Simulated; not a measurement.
**C5H6 (cyclopentadiene): levels of theory compared**

Aim: a comparison of 6 runs (HF/cc-pVDZ, B3LYP/6-31G*, MP2/pc-1, CCSD/pcseg-1, CCSD(T)/jorge-DZP) of C5H6 (cyclopentadiene). 

The results are computed with an electronic-structure code.

3 further runs of the same task are left out: 3 set aside as unsound or not needed.

### Step 1. The system as given

C5H6: 11 atoms, total charge 0, spin state singlet. SMILES: `C1=CCC=C1`. Geometry: relaxed at PBE0-D4/def2-TZVP.

Bond lengths: C1–C2 1.342 Å, C2–C3 1.493 Å, C3–C4 1.493 Å, C1–C5 1.460 Å, C4–C5 1.342 Å, C1–H6 1.082 Å, C2–H7 1.081 Å, C3–H8 1.098 Å, C3–H9 1.098 Å, C4–H10 1.081 Å, C5–H11 1.082 Å. Some angles: C1–C2–C3 109.1°, C2–C1–C5 109.2°, C2–C3–C4 103.4°, C3–C4–C5 109.1°, C1–C5–C4 109.2°, C1–C2–H7 126.8°, C3–C2–H7 124.1°, C2–C1–H6 126.1°, C5–C1–H6 124.7°, C2–C3–H8 112.0°.

### Step 2. Energy and forces at HF/cc-pVDZ (run 1)

job.yaml reads:

```yaml
crystal:
  periodic: [false, false, false]
  atoms:
    - {symbol: C, position_ang: [-1.190900, 0.435600, -0.253200]}
    - {symbol: C, position_ang: [-0.728000, 0.015400, 0.934400]}
    - {symbol: C, position_ang: [0.696000, -0.404800, 0.781800]}
    - {symbol: C, position_ang: [0.975900, -0.162000, -0.664000]}
    - {symbol: C, position_ang: [-0.129400, 0.325400, -1.248800]}
    - {symbol: H, position_ang: [-2.189500, 0.800700, -0.455900]}
    - {symbol: H, position_ang: [-1.275300, -0.023600, 1.866100]}
    - {symbol: H, position_ang: [0.845500, -1.456900, 1.058000]}
    - {symbol: H, position_ang: [1.366100, 0.173100, 1.432000]}
    - {symbol: H, position_ang: [1.927600, -0.357200, -1.138600]}
    - {symbol: H, position_ang: [-0.232600, 0.597500, -2.291400]}
basis:
  gaussian:
    orbitals: cc-pVDZ
hamiltonian:
  xc: hf
accuracy: high
output:
  forces: true
  orbitals: {seedname: orbitals}
```

The run is started by

```
$ dft run job.yaml --threads 1 --pin off --max-ram 2610MiB --events-out events.jsonl --progress --plain --runs-dir runs
```

Log (excerpt; [...] marks lines left out):

```text
Warning: RAYON_NUM_THREADS=1 ignored (pool sized by the plan → 1); use --threads N
Functional definition: HF
  name "HF"
[...]
2402 factors; integrals over basis functions are off by at most 3.0e-9 eV
[...]
mean field -5246.58278594 eV, -192.8083611218 hartree, gradient 8.2e-8 eV, S^2 0.000000; 0 other end points of the search recorded, 0 dependent functions left out
[...]
reference -5246.58278594 eV, -192.8083611218 hartree; 18, 18 occupied and 82, 82 virtual orbitals, 2402 factors
Total energy: -5246.58278594 eV, -192.8083611218 hartree
Atom 0 at    -1.190900     0.435600    -0.253200 Å, force    -0.341192    -0.075958     0.813641 eV/Å
Atom 1 at    -0.728000     0.015400     0.934400 Å, force    -0.487427     0.245573    -0.411232 eV/Å
Atom 2 at     0.696000    -0.404800     0.781800 Å, force     0.429039    -0.239319     0.484183 eV/Å
Atom 3 at     0.975900    -0.162000    -0.664000 Å, force    -0.353097     0.233539    -0.536513 eV/Å
Atom 4 at    -0.129400     0.325400    -1.248800 Å, force     0.817150    -0.200453    -0.277742 eV/Å
Atom 5 at    -2.189500     0.800700    -0.455900 Å, force     0.046626    -0.016411     0.012200 eV/Å
Atom 6 at    -1.275300    -0.023600     1.866100 Å, force     0.005533     0.008414    -0.045955 eV/Å
Atom 7 at     0.845500    -1.456900     1.058000 Å, force    -0.033442     0.043150    -0.040475 eV/Å
Atom 8 at     1.366100     0.173100     1.432000 Å, force    -0.046764     0.000218    -0.050167 eV/Å
Atom 9 at     1.927600    -0.357200    -1.138600 Å, force    -0.044103     0.014264     0.001348 eV/Å
Atom 10 at    -0.232600     0.597500    -2.291400 Å, force     0.007678    -0.013017     0.050712 eV/Å
Dipole moment:     0.047998    -0.027971     0.054286 e Å
```

It took 6.3 s on 1 thread of Arm Neoverse V2, shared host.

### Step 3. Energy and gradient at B3LYP/6-31G(d) (spherical functions) (run 2)

run.yaml reads:

```yaml
crystal:
  periodic: [false, false, false]
  atoms:
    - {symbol: C, position_ang: [-1.190900, 0.435600, -0.253200]}
    - {symbol: C, position_ang: [-0.728000, 0.015400, 0.934400]}
    - {symbol: C, position_ang: [0.696000, -0.404800, 0.781800]}
    - {symbol: C, position_ang: [0.975900, -0.162000, -0.664000]}
    - {symbol: C, position_ang: [-0.129400, 0.325400, -1.248800]}
    - {symbol: H, position_ang: [-2.189500, 0.800700, -0.455900]}
    - {symbol: H, position_ang: [-1.275300, -0.023600, 1.866100]}
    - {symbol: H, position_ang: [0.845500, -1.456900, 1.058000]}
    - {symbol: H, position_ang: [1.366100, 0.173100, 1.432000]}
    - {symbol: H, position_ang: [1.927600, -0.357200, -1.138600]}
    - {symbol: H, position_ang: [-0.232600, 0.597500, -2.291400]}
basis:
  gaussian:
    orbitals: 6-31G_st_-spherical.json
accuracy: high
output: {forces: true, orbitals: {seedname: orbitals}}
hamiltonian:
  xc: {name: B3LYP}
```

The basis set 6-31G* is read from a file made from the Basis Set Exchange's data (not shown).

The run is started by

```
$ dft run run.yaml --threads 1 --pin off --max-ram 2610MiB --events-out events.jsonl --progress --plain --runs-dir runs
```

Log:

```text
Warning: RAYON_NUM_THREADS=1 ignored (pool sized by the plan → 1); use --threads N
[... 16 lines left out ...]
Total energy: -5281.63973897 eV, -194.0966803830 hartree
[... 11 lines left out ...]
Dipole moment:     0.058248    -0.033872     0.065866 e Å
```

Wall time 10 s (1 thread of Arm Neoverse V2, shared host).

Runs 3 to 5 aren't shown in full; the table further down has their settings and results.

### Step 4. Energy and forces at CCSD(T)/jorge-DZP (run 6)

Changes to job.yaml since step 2:

```diff
@@ -15,9 +15,5 @@
 basis:
-  gaussian:
-    orbitals: cc-pVDZ
-hamiltonian:
-  xc: hf
-accuracy: high
-output:
-  forces: true
-  orbitals: {seedname: orbitals}
+  gaussian: {orbitals: jorge-DZP.json}
+correlation: {method: ccsd_t, frozen_orbitals: {C: 1, H: 0}}
+output: {forces: true, orbitals: {seedname: orbitals}}
+hamiltonian: {pseudopotentials: {relativity: none}}
```

The basis set jorge-DZP is read from a file made from the Basis Set Exchange's data (not shown).

The run is started by

```
$ dft run job.yaml --threads 1 --pin off --max-ram 2610MiB --events-out events.jsonl --progress --plain --runs-dir runs
```

Log:

```text
Warning: RAYON_NUM_THREADS=1 ignored (pool sized by the plan → 1); use --threads N
[... 11 lines left out ...]
5 core orbitals not correlated: weight in the atoms' cores, before any rotation towards them, 1.000 or more for the frozen orbitals, at most 0.000 for the correlated occupied ones
[... 15 lines left out ...]
Total energy: -5266.87310120 eV, -193.5540164543 hartree
[... 11 lines left out ...]
Dipole moment:     0.051703    -0.030093     0.058468 e Å
```

Run time: 81 s. Hardware: 1 thread of Arm Neoverse V2, shared host; peak memory 0.73 GiB.

### Step 5. All runs side by side

```csv
run,level,Cartesian functions,frozen core orbitals,energy (Eh),dipole moment (D),HOMO energy (eV),LUMO energy (eV),wall time
1,HF/cc-pVDZ,no,–,-192.808361,0.37,-8.30,3.58,6.3 s
2,B3LYP/6-31G* (spherical functions),no,–,-194.096680,0.45,-5.76,-0.23,10 s
3,B3LYP/6-31G* (Cartesian functions),yes,–,-194.100603,0.45,-5.76,-0.23,11 s
4,"MP2/pc-1 (sfX2C, density fitting with cc-pVTZ-jkfit)",no,5,-193.479271,0.46,-8.45,3.24,1.9 s
5,CCSD/pcseg-1,no,5,-193.443865,0.42,-8.45,3.25,1.8 min
6,CCSD(T)/jorge-DZP,no,5,-193.554016,0.40,-8.34,3.38,81 s
```

### Step 6. Outcome

```
                                          quantity          value
                               run 6: total energy  -193.55402 Eh
         run 6: dipole moment (correlated density)         0.40 D
        run 6: HOMO energy (Hartree–Fock orbitals)       -8.34 eV
        run 6: LUMO energy (Hartree–Fock orbitals)        3.38 eV
      run 6: HOMO–LUMO gap (Hartree–Fock orbitals)       11.73 eV
run 6: correlation energy (5 core orbitals frozen)     -733.7 mEh
                             run 6: (T) correction     -27.58 mEh
                              run 6: T1 diagnostic          0.010
                   run 6: largest force on an atom     1.052 eV/Å
```

In words: The dipole moment (its size) runs from 0.37 D (HF/cc-pVDZ) to 0.46 D (MP2/pc-1). The two ends differ in method and basis and Hamiltonian. Over runs 1, 2, 3 the HOMO–LUMO gap runs from 5.53 eV (B3LYP/6-31G*) to 11.88 eV (HF/cc-pVDZ). The two ends differ in method and basis. In runs 4, 5, 6 the log says that unrestricted orbitals would lower the reference, so the values rest on an unstable closed-shell determinant (other closed-shell runs at this shape may share the fault). All runs together took 3.6 min, the longest 1.8 min.
